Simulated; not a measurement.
Results of PBE (PAW) for fcc Ca.

A relaxed, unreconstructed slab of the (311) face has 11 atoms, two equal faces of 25.324 Å² each and an energy of -19983.7956 eV. A bulk cell of 11 atoms with the same orientation and in-plane k mesh has -19985.4770 eV. Energies are extrapolated to zero smearing.

Settings: plane-wave cutoff 500 eV, 14×14×1 k mesh (along the axes of the cell as run), Fermi–Dirac smearing 0.1 eV, scalar-relativistic PAW data made under PBE.

Worked out: γ = (E_slab − N E_bulk per atom)/2A = [-19983.7956 − 11 × (-19985.4770/11)]/(2 × 25.324) = 0.0332 eV/Å². With 16.022 J/m² per eV/Å² this is 0.53 J/m², or 0.84 eV per surface cell and face.
